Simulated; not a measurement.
The gradient vanishes at this geometry of [methane]+.

```xyz
5

C      0.0737     0.0667    -0.1947
H     -0.7991    -0.3361    -0.7431
H      0.0907     1.1341     0.0971
H     -0.3671    -0.3318     0.9695
H      1.0017    -0.5328    -0.1286
```
Charge +1, spin multiplicity 2.

Problem. Is this stationary point a minimum or a saddle point for PBE/def2-TZVP, unrestricted? Give the evidence from the Hessian.

Solution. Saddle of order 2, 1144i, 1144i cm⁻¹. Vibrational wavenumbers (cm⁻¹): 1144i, 1144i, 1155, 1338, 1338, 1582, 2889, 3024, 3024. The lowest imaginary mode moves mainly H4, H5, H2. Stepping along it and relaxing lowers the energy by 13.0 kcal/mol: the long C1–H4 bond shortens (that point against this one: C–H 1.13 against 1.11/1.31 Å; sorted bond angles differing by up to 23°), and the point group is then D2d (minimum). At the final point <S²> = 0.75.
